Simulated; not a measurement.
**CsCl-type CsI: smallest direct gap on the k points sampled by level of theory**

No measured value is used here.

| level (code) | value (eV) |
|---|---|
| PBEsol+SOC | 3.47 |
| r²SCAN+SOC | ___ |
| r²SCAN0 | 6.07 |
| Hartree–Fock | 11.08 |

Some entries are withheld; supply them.


- r²SCAN+SOC, value (eV): 4.38

At these levels the smallest gap is indirect and lower: r²SCAN0 5.97, Hartree–Fock 10.97 eV. Computed values are for a static lattice. Levels without +SOC have no spin–orbit coupling; where heavier elements are present it shifts gaps, mostly down, and can invert bands.  Values are at the measured cell. Cutoffs and k meshes differ between the levels. The program's density-functional and Hartree–Fock values are scalar-relativistic unless marked +SOC, with PAW data made under PBE.
